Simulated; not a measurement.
# C3H2FNO: single point from an input written key by key

The task is a single point from an input written key by key, for C3H2FNO.

Computed with an electronic-structure code through its Python package. Level of theory: PBE0/def2-SVP.

**1. Starting point**

Bond lengths: O1–C2 1.379 Å, C2–N3 1.284 Å, N3–C4 1.404 Å, C4–F5 1.365 Å, C2–C6 1.428 Å, C4–C6 1.356 Å, O1–H7 0.955 Å, C6–H8 1.049 Å. Angles: O1–C2–N3 132.2°, O1–C2–C6 133.2°, N3–C2–C6 94.6°, C2–O1–H7 106.4°, C2–N3–C4 88.2°, N3–C4–F5 135.4°, N3–C4–C6 92.6°, F5–C4–C6 131.5°, C2–C6–C4 84.5°, C2–C6–H8 137.6°, C4–C6–H8 137.8°.

input.yaml, read by the script:

```yaml
crystal:
  periodic: [false, false, false]
  atoms:
    - { symbol: O, position_ang: [1.1522, -1.578, 0.4728] }
    - { symbol: C, position_ang: [0.4336, -0.4782, 0.0535] }
    - { symbol: "N", position_ang: [0.6228, 0.3656, -0.8953] }
    - { symbol: C, position_ang: [-0.5252, 1.0461, -0.4605] }
    - { symbol: F, position_ang: [-1.2542, 2.1095, -0.9102] }
    - { symbol: C, position_ang: [-0.7726, 0.1334, 0.5112] }
    - { symbol: H, position_ang: [1.9196, -1.63, -0.0933] }
    - { symbol: H, position_ang: [-1.484, -0.0255, 1.266] }
basis:
  gaussian: { orbitals: def2-SVP }
hamiltonian:
  xc: pbe0
```

**2. The script**

Contents of deck_c3h2fno.py:

```python
import logging
import sys

import dft as az

logging.basicConfig(stream=sys.stdout, format='%(levelname)s %(message)s')
log = logging.getLogger('run')
log.setLevel(logging.INFO)


def main() -> None:
    session = az.Session.from_deck('input.yaml')
    report = session.plan(threads=1).execute().report

    log.info('reference energy %16.6f eV' % report['reference_energy_ev'])
    log.info('total energy     %16.6f eV' % report['free_energy_ev'])
    print('occupied orbitals outside the frozen core (up, down):', report['n_occupied'], ' frozen:', report['n_frozen'], ' virtual:', report['n_virtual'])
    symbols = ['O', 'C', 'N', 'C', 'F', 'C', 'H', 'H']


if __name__ == '__main__':
    main()
```

**3. The run**

Run with:

```sh
$ python deck_c3h2fno.py
```

What it wrote:

```text
INFO reference energy     -9375.898701 eV
INFO total energy         -9375.898701 eV
occupied orbitals outside the frozen core (up, down): [22, 22]  frozen: 0  virtual: [72, 72]
```

Wall time 2.1 s (1 thread of Arm Neoverse V2, shared host); peak memory 0.22 GiB.

**4. The run's own record**

From the engine's report, whether the script printed it or not:

```tsv
item	value
SCF cycles in all	18
orbitals	94
total energy (eV)	-9375.89870
```

**5. Outcome**

| quantity | value |
| --- | --- |
| total energy | -9375.8987 eV |

What this shows: The run converged in 18 cycles with 94 orbitals. The geometry is a force-field or estimated start, not a minimum of this method, and the basis set is short of its limit.
